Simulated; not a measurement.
The same path of C3H5NS (10 atoms, charge 0, multiplicity 1) was run twice with different band settings. Lost on the way: C5–H10. Made: S4–H10.

Theory: UKS PBE0/def2-SVP.

Relaxed end points:

```xyz
10
Properties=species:S:1:pos:R:3
N -1.522 0.066 -0.322
C -0.204 -0.146 0.024
C 0.463 -1.143 0.642
S 2.112 -0.488 0.409
C 0.954 0.722 -0.374
H -2.185 -0.544 0.144
H -1.821 1.035 -0.281
H 0.171 -2.079 1.117
H 1.004 1.715 0.102
H 1.113 0.810 -1.459
```

```xyz
10
Properties=species:S:1:pos:R:3
N -1.673 0.234 0.230
C -0.333 0.057 0.095
C 0.452 -1.058 0.401
S 1.914 -0.119 0.145
C 0.621 1.034 -0.347
H -2.254 -0.589 0.310
H -2.084 1.003 -0.281
H 0.338 -2.137 0.463
H 0.696 2.049 0.058
H 2.407 -0.524 -1.072
```

Common settings: spring 5.0 eV/Å²; optimiser quadratic models (default); start path through a guess of the saddle point; force threshold 0.05 eV/Å; iteration limit 60; end points relaxed.

| run | movable images | climbing image |
| --- | --- | --- |
| 1 | 5 | yes |
| 2 | 4 | no |

What does each run give, and how far can it be trusted?

Run 1: converged after 42 iterations, highest image 2.793 eV above the first end. The profile has 2 maxima (images 1, 4) with wells between them (image 2): this band takes more than one step, which may be the mechanism or a detour left from its start path. Neighbouring images differ by up to 1.9 eV, so the band resolves the path poorly. A vibrational analysis at the climbing image gives one clearly imaginary mode, 961i cm⁻¹: a first-order saddle point.
Run 2: converged after 17 iterations, highest image 2.624 eV above the first end. Neighbouring images differ by up to 1.9 eV, so the band resolves the path poorly. No image climbed, so the highest image needn't sit at the top of the path.
The orbitals stay closed-shell, which can raise the energy where a bond breaks towards radicals; this wasn't checked here.

Wall-clock times: PBE0/def2-SVP relaxation (2 runs, 10 atoms), 26 to 48 s each; PBE0/def2-SVP vibrational analysis, 70 s; PBE0/def2-SVP path search (2 runs, 10 atoms), 2.2 to 6.1 min each. They ran on 2 threads of Intel Xeon 6975P-C (Granite Rapids). Launch command: `dft run input.yaml --threads 2 --pin off --max-ram 3072MiB --backend cpu --events-out ev --progress --plain --runs-dir out`. This isn't a like-for-like benchmark. The hosts were shared with other jobs. The program was a development build.
